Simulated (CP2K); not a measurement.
# NaCl (SMILES [Na][Cl]), step by step, part 2 of 2

CP2K 2026.2. The steps go on from the part before.

## Step 5: The triplet: a geometry optimisation at UPBE-D4/pc-2 (lebedev grid 302, ngrids 4, radial grid 75) (run 4)

Input file calc.inp:

```
&FORCE_EVAL
  METHOD QUICKSTEP
  &DFT
    BASIS_SET_FILE_NAME EMSL_BASIS_SETS
    POTENTIAL_FILE_NAME POTENTIAL
    MULTIPLICITY 3
    UNRESTRICTED_KOHN_SHAM T
    ! Quickstep
    &QS
      METHOD GAPW
      EPS_DEFAULT 1.0E-10
    &END QS
    &MGRID
      CUTOFF 220
      REL_CUTOFF 50
      NGRIDS 4
    &END MGRID
    &POISSON
      PERIODIC NONE
      POISSON_SOLVER MULTIPOLE
    &END POISSON
    &SCF
      SCF_GUESS ATOMIC
      EPS_SCF 1.0E-06
      MAX_SCF 40
      &OT
        MINIMIZER DIIS
        PRECONDITIONER FULL_ALL
      &END OT
      &OUTER_SCF
        EPS_SCF 1.0E-06
        MAX_SCF 8
      &END OUTER_SCF
    &END SCF
    ! exchange and correlation
    &XC
      &XC_FUNCTIONAL PBE
      &END XC_FUNCTIONAL
      &VDW_POTENTIAL
        POTENTIAL_TYPE PAIR_POTENTIAL
        &PAIR_POTENTIAL
          TYPE DFTD4
          REFERENCE_FUNCTIONAL PBE
        &END PAIR_POTENTIAL
      &END VDW_POTENTIAL
    &END XC
    ! extra output
    &PRINT
      &MOMENTS
        PERIODIC F
        REFERENCE COM
        MAX_MOMENT 1
      &END MOMENTS
      &MULLIKEN OFF
      &END MULLIKEN
      &HIRSHFELD OFF
      &END HIRSHFELD
    &END PRINT
  &END DFT
  &SUBSYS
    ! vacuum box
    &CELL
      ABC 10.8 9.5 9.9
      PERIODIC NONE
    &END CELL
    &COORD
      Na     4.385422     5.088414     4.424732
      Cl     6.414578     4.411586     5.475268
    &END COORD
    &KIND Na
      BASIS_SET pc-2
      POTENTIAL ALL
      LEBEDEV_GRID 302
      RADIAL_GRID 75
    &END KIND
    &KIND Cl
      BASIS_SET pc-2
      POTENTIAL ALL
      LEBEDEV_GRID 302
      RADIAL_GRID 75
    &END KIND
  &END SUBSYS
&END FORCE_EVAL

! ionic moves
&MOTION
  &GEO_OPT
    OPTIMIZER LBFGS
    MAX_ITER 60
    MAX_FORCE 4.5E-04
    RMS_FORCE 3.0E-04
  &END GEO_OPT
  &PRINT
    &TRAJECTORY
      &EACH
        GEO_OPT 1
      &END EACH
    &END TRAJECTORY
    &FORCES ON
      &EACH
        GEO_OPT 1
      &END EACH
    &END FORCES
    &RESTART OFF
    &END RESTART
    &RESTART_HISTORY OFF
    &END RESTART_HISTORY
  &END PRINT
&END MOTION

&GLOBAL
  PROJECT_NAME calc
  RUN_TYPE GEO_OPT
  PRINT_LEVEL LOW
&END GLOBAL
```

Launch:

```bash
$ OMP_NUM_THREADS=2 cp2k.psmp calc.inp > calc.out
```

Log:

```text
CP2K| version string:                                       CP2K version 2026.2
 CP2K| Input file name                                                  calc.inp

[... 103 lines left out ...]
  Decoupling Energy:                                               0.0008701600
[... 126 lines left out ...]
  Decoupling Energy:                                               0.0000001733
[... 126 lines left out ...]
  Decoupling Energy:                                               0.0000026908
[... 126 lines left out ...]
  Decoupling Energy:                                               0.0096358019
[... 126 lines left out ...]
  Decoupling Energy:                                               0.2744314047
[... 126 lines left out ...]
  Decoupling Energy:                                               0.1371564432
[... 126 lines left out ...]
  Decoupling Energy:                                               0.1322869251
[... 126 lines left out ...]
  Decoupling Energy:                                               0.1620388120
[... 135 lines left out ...]
  Dispersion energy:                                           -0.00063244483778
[... 4 lines left out ...]
  Total energy:                                              -499.37955724977280

  outer SCF iter =    9 RMS gradient =   0.37E-01 energy =       -499.3795572498
  outer SCF loop FAILED to converge after    9 iterations or  360 steps

 *******************************************************************************
 *   ___                                                                       *
 *  /   \                                                                      *
 * [ABORT]                                                                     *
 *  \___/     SCF run NOT converged. To continue the calculation regardless,   *
 *    |             please set the keyword IGNORE_CONVERGENCE_FAILURE.         *
 *  O/|                                                                        *
 * /| |                                                                        *
 * / \                                                            qs_scf.F:702 *
 *******************************************************************************

 ===== Routine Calling Stack =====

            8 scf_env_do_scf
            7 qs_energies
            6 qs_forces
            5 cp_eval_at
            4 cp_opt_gopt_step
            3 geoopt_lbfgs
            2 cp_geo_opt
            1 CP2K
--------------------------------------------------------------------------
```

It took 6.2 min on 2 threads of Intel Xeon 6975P-C (Granite Rapids), shared host; peak memory 0.61 GiB.

The run stopped without converging.

## Step 6: The triplet: a geometry optimisation at UPBE-D4/pc-2 (lebedev grid 302, ngrids 4, radial grid 75) (run 5)

Input file mol.inp:

```
&global
  project mol
  run_type GEO_OPT
  print_level LOW
&end global

&force_eval
  method Quickstep
  &dft
    basis_set_file_name EMSL_BASIS_SETS
    potential_file_name POTENTIAL
    multiplicity 3
    uks T
    &qs
      method GAPW
      eps_default 1.0E-10
    &end qs
    &mgrid
      cutoff 220
      rel_cutoff 50
      ngrids 4
    &end mgrid
    &poisson
      periodic NONE
      poisson_solver MULTIPOLE
    &end poisson
    &scf
      scf_guess ATOMIC
      eps_scf 1.0E-06
      max_scf 40
      &ot
        minimizer CG
        preconditioner FULL_ALL
      &end ot
      &outer_scf
        eps_scf 1.0E-06
        max_scf 8
      &end outer_scf
    &end scf
    &xc
      &xc_functional PBE
      &end xc_functional
      &vdw_potential
        potential_type PAIR_POTENTIAL
        &pair_potential
          type DFTD4
          reference_functional PBE
        &end pair_potential
      &end vdw_potential
    &end xc
    &print
      &moments
        periodic F
        reference COM
        max_moment 1
      &end moments
      &mulliken OFF
      &end mulliken
      &hirshfeld OFF
      &end hirshfeld
    &end print
  &end dft
  &subsys
    &cell
      abc 10.8 9.5 9.9
      periodic NONE
    &end cell
    &coord
      Na     4.385422     5.088414     4.424732
      Cl     6.414578     4.411586     5.475268
    &end coord
    &kind Na
      basis_set pc-2
      potential ALL
      lebedev_grid 302
      radial_grid 75
    &end kind
    &kind Cl
      basis_set pc-2
      potential ALL
      lebedev_grid 302
      radial_grid 75
    &end kind
  &end subsys
&end force_eval

&motion
  &geo_opt
    optimizer LBFGS
    max_iter 60
    max_force 4.5E-04
    rms_force 3.0E-04
  &end geo_opt
  &print
    &trajectory
      &each
        geo_opt 1
      &end each
    &end trajectory
    &forces ON
      &each
        geo_opt 1
      &end each
    &end forces
    &restart OFF
    &end restart
    &restart_history OFF
    &end restart_history
  &end print
&end motion
```

Launch:

```bash
$ OMP_NUM_THREADS=2 cp2k.psmp -i mol.inp > mol.out 2>&1
```

Log:

```text
CP2K| version string:                                       CP2K version 2026.2
 CP2K| Input file name                                                   mol.inp

[... 115 lines left out ...]
  Decoupling Energy:                                               0.0003653319
[... 210 lines left out ...]
  Decoupling Energy:                                               0.0000000290
[... 210 lines left out ...]
  Decoupling Energy:                                               0.0095320993
[... 210 lines left out ...]
  Decoupling Energy:                                               0.0027297979
[... 210 lines left out ...]
  Decoupling Energy:                                               0.0012718237
[... 210 lines left out ...]
  Decoupling Energy:                                               0.0002397811
[... 210 lines left out ...]
  Decoupling Energy:                                              -0.0003334400
[... 210 lines left out ...]
  Decoupling Energy:                                              -0.0000850713
[... 219 lines left out ...]
  Dispersion energy:                                           -0.00063244483778
[... 1 line left out ...]
  GAPW| Exc from hard and soft atomic rho1:                   -35.45277563844654
  GAPW| local Eh = 1 center integrals:                         12.87592576340484

  Total energy:                                              -668.57492507395807

  outer SCF iter =    9 RMS gradient =   0.25E+00 energy =       -668.5749250740
  outer SCF loop FAILED to converge after    9 iterations or  711 steps

 *******************************************************************************
 *   ___                                                                       *
 *  /   \                                                                      *
 * [ABORT]                                                                     *
 *  \___/     SCF run NOT converged. To continue the calculation regardless,   *
 *    |             please set the keyword IGNORE_CONVERGENCE_FAILURE.         *
 *  O/|                                                                        *
 * /| |                                                                        *
 * / \                                                            qs_scf.F:702 *
 *******************************************************************************

 ===== Routine Calling Stack =====

            8 scf_env_do_scf
            7 qs_energies
            6 qs_forces
            5 cp_eval_at
            4 cp_opt_gopt_step
            3 geoopt_lbfgs
            2 cp_geo_opt
            1 CP2K
```

Wall time 8.3 min (2 threads of Intel Xeon 6975P-C (Granite Rapids), shared host); peak memory 0.61 GiB.

The iterations ended before the threshold was met.

## Step 7: Summary of results

What follows sums up all 2 parts.

```
                                   quantity                      value
run 1, PBE-D4/pc-2: total energy at the end              -622.29042 Eh
          run 1, PBE-D4/pc-2: dipole moment                     8.71 D
            run 1, PBE-D4/pc-2: bond length                    2.383 Å
      run 1, PBE-D4/pc-2: dispersion energy               -1.66 kJ/mol
                             triplet, run 2  no result (not converged)
                             triplet, run 3  no result (not converged)
                             triplet, run 4  no result (not converged)
                             triplet, run 5  no result (not converged)
```

The optimisation (run 1, PBE-D4/pc-2) took 3 steps and changed the energy by -0.002 eV. 4 of the 5 runs did not end normally.
